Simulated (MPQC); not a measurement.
**C5H12O (SMILES CCC(C)(C)O), run twice**

Wanted: a single-point energy of C5H12O, MP2/pc-0.

Program for the calculation: MPQC 2.3.1.

3 further runs of the same task are left out: 3 set aside as unsound or not needed.

**1. Starting point**

C5H12O has 18 atoms, charge 0, and is taken as a singlet. As SMILES, `CCC(C)(C)O`. The shape is that of a GFN2-xTB optimisation. This is one conformer, not always the lowest.

Some bond lengths: C1–C2 1.522 Å, C2–C3 1.538 Å, C3–C4 1.533 Å, C3–C5 1.533 Å, C3–O6 1.424 Å, C1–H7 1.088 Å, C1–H8 1.087 Å, C1–H9 1.087 Å, C2–H10 1.091 Å, C2–H11 1.091 Å, C4–H12 1.087 Å, C4–H13 1.090 Å, C4–H14 1.086 Å, C5–H15 1.089 Å, C5–H16 1.087 Å, C5–H17 1.086 Å. Some angles: C1–C2–C3 115.8°, C2–C3–C4 111.8°, C2–C3–C5 111.8°, C2–C3–O6 104.1°, C4–C3–C5 109.8°, C4–C3–O6 109.6°, C5–C3–O6 109.6°, C1–C2–H10 109.6°, C1–C2–H11 109.6°, C3–C2–H10 107.2°.

**2. Try one**

job.in reads:

```
% job: C5H12O
checkpoint: no
basis: p-c0
charge: 0
frozen_docc: 6
optimize: no
method: MP2
symmetry: c1
memory: 1000000000
molecule: (bohr)
  C    2.15321064  -1.68913170  -2.56749530
  C   -0.59779596  -1.18914796  -1.89282528
  C   -1.04345007   0.35893458   0.52515489
  C    0.00740773  -0.98035212   2.86835859
  C    0.08696520   3.01794931   0.32265184
  O   -3.72183450   0.52908552   0.70891186
  H    2.24161203  -2.79343095  -4.29891906
  H    3.10338383  -2.75096881  -1.08850115
  H    3.17525012   0.06460974  -2.88030166
  H   -1.51678867  -0.18014759  -3.43930155
  H   -1.59014784  -2.98189334  -1.65938741
  H   -0.77389954  -2.87555845   3.00576058
  H   -0.50659778   0.06132161   4.56828063
  H    2.05379215  -1.10269299   2.78426578
  H   -0.42335534   4.13252868   1.97678581
  H   -0.63906758   3.96594932  -1.34926445
  H    2.13380315   2.93472577   0.21053439
  H   -4.14248754   1.47821936   2.20529149
```

Launch:

```
mpqc job.in > job.out
```

The log of the run:

```text
MPQC: Massively Parallel Quantum Chemistry
                                   Version 2.3.1

  Using IntegralV3 by default for molecular integrals evaluation

  GaussianBasisSet::count_shells_ couldn't find ":basis:carbon:p-c0":
  PrefixKeyVal: error: "The keyword was not found."
    prefix:
      "basis"
    keyval:
    ParsedKeyVal: error: "The keyword was not found."
ERROR: EXCEPTION RAISED:
GaussianBasisSet::count_shells_ -- couldn't find the basis set
terminate called after throwing an instance of 'std::runtime_error'
```

Wall time 0.16 s (1 thread of Intel Xeon Platinum 8259CL at 2.50GHz (Skylake/Cascade Lake), shared host).

**3. Diagnosis**

The input was rejected.

The log says `GaussianBasisSet::count_shells_ -- couldn't find the basis set`. What is wrong: the input names a basis that the program doesn't know. To mend it: basis set pc-0 in place of p-c0.

**4. The mended input**

run.in reads:

```
% MP2/pc-0
symmetry: c1
frozen_docc: 6
basis: pc-0
checkpoint: no
method: MP2
memory: 1000000000
molecule: (bohr)
  C  2.15321064 -1.68913170 -2.56749530
  C  -0.59779596 -1.18914796 -1.89282528
  C  -1.04345007 0.35893458 0.52515489
  C  0.00740773 -0.98035212 2.86835859
  C  0.08696520 3.01794931 0.32265184
  O  -3.72183450 0.52908552 0.70891186
  H  2.24161203 -2.79343095 -4.29891906
  H  3.10338383 -2.75096881 -1.08850115
  H  3.17525012 0.06460974 -2.88030166
  H  -1.51678867 -0.18014759 -3.43930155
  H  -1.59014784 -2.98189334 -1.65938741
  H  -0.77389954 -2.87555845 3.00576058
  H  -0.50659778 0.06132161 4.56828063
  H  2.05379215 -1.10269299 2.78426578
  H  -0.42335534 4.13252868 1.97678581
  H  -0.63906758 3.96594932 -1.34926445
  H  2.13380315 2.93472577 0.21053439
  H  -4.14248754 1.47821936 2.20529149
```

Launch:

```
mpqc -o run.out run.in
```

The log of the run:

```text
MPQC: Massively Parallel Quantum Chemistry
[...]
      CLSCF::init: total charge = 0
[...]
      nbasis = 42
[...]
      iter     1 energy = -266.8284750392 delta = 2.49862e-01
[...]
  LUMO is    26   A =   0.229370
  total scf energy = -270.4236852782
[...]
  MP2 correlation energy [au]:         -0.530754859867
  MP2 energy [au]:                   -270.954440138105
Value of the MolecularEnergy: -270.9544401381
[...]
        symmetry = c1
[...]
```

It took 49 s on 1 thread of Intel Xeon Platinum 8259CL at 2.50GHz (Skylake/Cascade Lake), shared host; peak memory 0.53 GiB.

**5. Outcome**

At MP2/pc-0:

| quantity | value |
| --- | --- |
| total energy | -270.95444 Eh |
| HOMO energy (Hartree–Fock orbitals) | -11.54 eV |
| LUMO energy (Hartree–Fock orbitals) | 6.24 eV |
| HOMO–LUMO gap (Hartree–Fock orbitals) | 17.78 eV |
| correlation energy (6 core orbitals frozen) | -530.8 mEh |
